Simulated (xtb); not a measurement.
xtb input:

```bash
xtb mol.xyz --gfnff --opt tight --chrg 0 --uhf 0
```
mol.xyz:
```
5

Si    -0.00000000    -0.00000000     0.00000000
H      0.87559489     0.85467525     0.83309847
H     -0.82219976    -0.86546541     0.87529791
H     -0.88619780     0.85452031    -0.82197187
H      0.83280267    -0.84373015    -0.88642451
```

Task: Predict the final energy.

Result: -0.43013 Eh (GFN-FF).
